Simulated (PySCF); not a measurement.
Molfile (atoms numbered from 1):
```
C5H8
     RDKit          3D

 13 12  0  0  0  0  0  0  0  0999 V2000
    2.9771    0.0422   -0.3504 C   0  0  0  0  0  0  0  0  0  0  0  0
    1.8114   -0.2177   -0.4207 C   0  0  0  0  0  0  0  0  0  0  0  0
    0.3950   -0.5123   -0.4886 C   0  0  0  0  0  0  0  0  0  0  0  0
   -0.4186    0.4235    0.4121 C   0  0  0  0  0  0  0  0  0  0  0  0
   -1.9067    0.1063    0.3362 C   0  0  0  0  0  0  0  0  0  0  0  0
    4.0017    0.2595   -0.2974 H   0  0  0  0  0  0  0  0  0  0  0  0
    0.0606   -0.4082   -1.5255 H   0  0  0  0  0  0  0  0  0  0  0  0
    0.2341   -1.5507   -0.1827 H   0  0  0  0  0  0  0  0  0  0  0  0
   -0.0716    0.3212    1.4429 H   0  0  0  0  0  0  0  0  0  0  0  0
   -0.2452    1.4574    0.1050 H   0  0  0  0  0  0  0  0  0  0  0  0
   -2.0970   -0.9173    0.6533 H   0  0  0  0  0  0  0  0  0  0  0  0
   -2.4733    0.7744    0.9806 H   0  0  0  0  0  0  0  0  0  0  0  0
   -2.2720    0.2222   -0.6825 H   0  0  0  0  0  0  0  0  0  0  0  0
  1  2  3  0
  2  3  1  0
  3  4  1  0
  4  5  1  0
  1  6  1  0
  3  7  1  0
  3  8  1  0
  4  9  1  0
  4 10  1  0
  5 11  1  0
  5 12  1  0
  5 13  1  0
M  END
```

- NMR shieldings at PBE0/pcSseg-1/GIAO
- GFN2-xTB geometry
- run in PySCF
- no solvent, fast rotation and ring inversion assumed for equivalent nuclei, a single conformation, relativity neglected

δ = σ(ref) − σ, references computed at the same level: 13C (186.93 ppm), 1H (31.72 ppm) vs TMS.

```json
{"atoms": "H7/H8", "nucleus": "1H", "count": "2", "δ (ppm)": "?"}
{"atoms": "C5", "nucleus": "13C", "count": "1", "δ (ppm)": "?"}
{"atoms": "C3", "nucleus": "13C", "count": "1", "δ (ppm)": "23.6"}
{"atoms": "H9/H10", "nucleus": "1H", "count": "2", "δ (ppm)": "1.66"}
{"atoms": "C2", "nucleus": "13C", "count": "1", "δ (ppm)": "89.2"}
{"atoms": "H6", "nucleus": "1H", "count": "1", "δ (ppm)": "1.34"}
{"atoms": "C1", "nucleus": "13C", "count": "1", "δ (ppm)": "74.2"}
{"atoms": "C4", "nucleus": "13C", "count": "1", "δ (ppm)": "28.6"}
{"atoms": "H11/H12/H13", "nucleus": "1H", "count": "3", "δ (ppm)": "?"}
```

Estimate the values marked ?.

## Answers


- C5: 17.1 ppm, methyl carbon; saturated and bonded to C and H only
- H7/H8: 2.14 ppm, hydrogen on a propargylic sp3 CH2
- H11/H12/H13: 1.00 ppm, hydrogen on a methyl carbon; far from electronegative atoms and π systems

Shifts are as computed. Against solution values, carbons near 30 ppm lie about +3 ppm off and those near 130 ppm about +5 ppm. Of 1211 compounds with measured shifts, 218 miss one by over three times the rms of a fit or turn the order of signals round; such compounds aren't used in these exercises.

The PBE0/pcSseg-1 NMR shielding run behind this (13 atoms in its input) needed 6.9 s (wall time) on one thread (processor not recorded).
